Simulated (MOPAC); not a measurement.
# C3H5O+ (SMILES CCC#[O+]) at PM6-ORG

Aim: the electrostatic solvation energy at fixed shape (COSMO, toluene) of C3H5O+ at PM6-ORG, from 2 runs. 

The results are computed with MOPAC 23.2.5.

4 further runs of the same task are left out: 2 that didn't finish, 2 set aside as unsound or not needed.

### 1 The system as given

C3H5O+: 9 atoms, total charge +1, spin state singlet. SMILES: `CCC#[O+]`. Geometry: relaxed at GFN2-xTB.

Bond lengths: C1–C2 1.555 Å, C2–C3 1.381 Å, C3–O4 1.116 Å, C1–H5 1.086 Å, C1–H6 1.087 Å, C1–H7 1.086 Å, C2–H8 1.101 Å, C2–H9 1.101 Å. Some angles: C1–C2–C3 109.9°, C2–C3–O4 176.2°, C1–C2–H8 110.1°, C1–C2–H9 110.1°, C3–C2–H8 109.7°, C3–C2–H9 109.7°, C2–C1–H5 111.3°, C2–C1–H6 107.8°, C2–C1–H7 111.3°, H8–C2–H9 107.3°.

### 2 The energy at PM6-ORG

mol.xyz

```xyz
9

C     -0.386910     0.817150    -0.433260
C     -0.017950    -0.297860     0.585590
C      0.821860    -1.218680    -0.009550
O      1.494930    -1.923480    -0.552680
H     -0.908790     0.409080    -1.293890
H     -1.046020     1.520480     0.068590
H      0.496170     1.351950    -0.770570
H     -0.930000    -0.801540     0.940920
H      0.476720     0.142890     1.464830
```

run.py

```python
from ase.calculators.mopac import MOPAC
from ase.io import read

mol = read("mol.xyz")
calc = MOPAC(label="job", method="PM6-ORG", task="1SCF GRADIENTS BONDS AUX(PRECISION=6) THREADS=1", charge=1)
mol.calc = calc
epot = mol.get_potential_energy()
print("E =", round(epot, 6), "eV")
print("forces (eV/A):")
for sym, f in zip(mol.get_chemical_symbols(), mol.get_forces()):
    print(f"{sym:2s} {f[0]:10.5f} {f[1]:10.5f} {f[2]:10.5f}")
print("dipole (e A):", mol.get_dipole_moment().round(4))
```

The run is started by

```
$ export ASE_MOPAC_COMMAND="mopac PREFIX.mop > /dev/null 2>&1"
$ python run.py
```

The program printed:

```text
E = 6.578206 eV
forces (eV/A):
C     0.22302   -0.48172    0.27043
C    -1.33778    1.75230    0.45790
C     0.77084   -0.83733   -0.57544
O     1.05088   -1.15675   -0.74322
H    -0.26535   -0.01060   -0.30622
H    -0.26493    0.33715    0.10154
H     0.22165    0.31711   -0.12578
H    -0.53302   -0.18466    0.33599
H     0.13469    0.26450    0.58479
dipole (e A): [-0.0433 -0.0895  0.2796]
```

The calculator wrote job.mop:

```
PM6-ORG 1SCF GRADIENTS BONDS AUX(PRECISION=6) THREADS=1 DISP RELSCF=0.0001 CHARGE=1 
Title: ASE calculation

 C  -0.38691 1 0.81715 1 -0.43326 1
 C  -0.01795 1 -0.29786 1 0.58559 1
 C  0.82186 1 -1.21868 1 -0.00955 1
 O  1.49493 1 -1.92348 1 -0.55268 1
 H  -0.90879 1 0.40908 1 -1.29389 1
 H  -1.04602 1 1.52048 1 0.06859 1
 H  0.49617 1 1.35195 1 -0.77057 1
 H  -0.93 1 -0.80154 1 0.94092 1
 H  0.47672 1 0.14289 1 1.46483 1
```

Run time: 0.4 s. Hardware: 1 thread of Intel Xeon 6975P-C (Granite Rapids), shared host.

### 3 Energy and one-electron properties at PM6-ORG (COSMO toluene)

calc.mop

```
PM6-ORG 1SCF DENSITY PL CHARGE=1 EPS=2.37 PRTINT VECTORS THREADS=1 AUX(PRECISION=6)
C3H5O properties
CCC#[O+]
C
C 1 r2
C 2 r3 1 a3
O 3 r4 1 a4 2 d4
H 1 r5 2 a5 3 d5
H 1 r6 5 a6 2 d6
H 1 r7 5 a7 6 d7
H 2 r8 3 a8 1 d8
H 2 r9 8 a9 3 d9

r2 1.554810
r3 1.381080
a3 109.880670
r4 1.115687
a4 138.773930
d4 179.854260
r5 1.086077
a5 111.336480
d5 61.085750
r6 1.086716
a6 108.522390
d6 -118.470510
r7 1.086103
a7 109.244760
d7 -118.167310
r8 1.100812
a8 109.745310
d8 121.155530
r9 1.100919
a9 107.317350
d9 -119.204110
```

The run is started by

```
$ mopac calc.mop
```

calc.out:

```text
MOPAC v23.2.5
PM6-ORG CALCULATION RESULTS
[...]
           Empirical Formula: C3 H5 O  =     9 atoms
      MOLECULAR POINT GROUP   :   Cs
[...]
     SCF FIELD WAS ACHIEVED
[...]
          FINAL HEAT OF FORMATION =        119.07890 KCAL/MOL =     498.22612 KJ/MOL
          VAN DER WAALS AREA      =         98.20 SQUARE ANGSTROMS
          DIELECTRIC ENERGY       =         -1.42250 EV
          COSMO AREA              =         98.20 SQUARE ANGSTROMS
          COSMO VOLUME            =         80.90 CUBIC ANGSTROMS
          IONIZATION POTENTIAL    =         16.536518 EV
          HOMO LUMO ENERGIES (EV) =        -16.537 -4.045
          NO. OF FILLED LEVELS    =         11
          MOLECULAR WEIGHT        =         57.0719         POINT GROUP:  Cs
[...]
                             CARTESIAN COORDINATES
   1    C        0.000000000     0.000000000     0.000000000
   2    C        1.554810000     0.000000000     0.000000000
   3    C        2.024463247     1.298771648     0.000000000
   4    O        2.333714669     2.370740651    -0.001870270
   5    H       -0.395162992     0.489126605    -0.885530702
   6    H       -0.331934558    -1.034780707    -0.000036183
   7    H       -0.395002993     0.489251560     0.885564946
   8    H        1.932429182    -0.532018791    -0.886649208
   9    H        1.932274988    -0.532019146     0.886847482
[...]
              NET ATOMIC CHARGES AND DIPOLE CONTRIBUTIONS
  ATOM NO.   TYPE          CHARGE      No. of ELECS.   s-Pop       p-Pop
    1          C          -0.094089        4.0941     0.97605     3.11804
    2          C          -0.213969        4.2140     1.00977     3.20420
    3          C           0.767906        3.2321     1.10671     2.12538
    4          O          -0.078611        6.0786     1.88657     4.19204
    5          H           0.084038        0.9160     0.91596
    6          H           0.103785        0.8962     0.89621
    7          H           0.084019        0.9160     0.91598
    8          H           0.173373        0.8266     0.82663
    9          H           0.173547        0.8265     0.82645
 DIPOLE           X         Y         Z       TOTAL
 POINT-CHG.     0.730    -1.522     0.004     1.688
 HYBRID         0.530     0.607    -0.001     0.806
 SUM            1.260    -0.915     0.003     1.558
[...]
 * JOB ENDED NORMALLY *
[...]
```

Run time: 0.04 s. Hardware: 1 thread of Intel Xeon 6975P-C (Granite Rapids), shared host.

Atomic charges (e):

```csv
atom,program's own
C1,-0.094
C2,-0.214
C3,+0.768
O4,-0.079
H5,+0.084
H6,+0.104
H7,+0.084
H8,+0.173
H9,+0.174
```

### 4 Outcome

Level: PM6-ORG.

| quantity | value |
| --- | --- |
| gas phase: total energy | -26.50882 Eh |
| gas phase: HOMO energy | -19.02 eV |
| gas phase: LUMO energy | -6.82 eV |
| gas phase: HOMO–LUMO gap | 12.20 eV |
| gas phase: dispersion energy | -53.86 kJ/mol |
| gas phase: heat of formation at this unrelaxed shape | 151.7 kcal/mol |
| gas phase: largest force on an atom | 2.252 eV/Å |
| COSMO, toluene: HOMO energy | -16.54 eV |
| COSMO, toluene: LUMO energy | -4.04 eV |
| COSMO, toluene: HOMO–LUMO gap | 12.49 eV |
| COSMO, toluene: heat of formation | 119.1 kcal/mol |
| energy change from gas to solvent at fixed shape | -1.414 eV |

What this shows: The solvent model (COSMO, toluene) lowers the energy by 1.41 eV (−136 kJ/mol) at the same shape. It holds the electrostatic part alone, without cavity or dispersion terms. The largest force (gas phase) is 2.25 eV/Å: the shape isn't a stationary point for this species at this level.
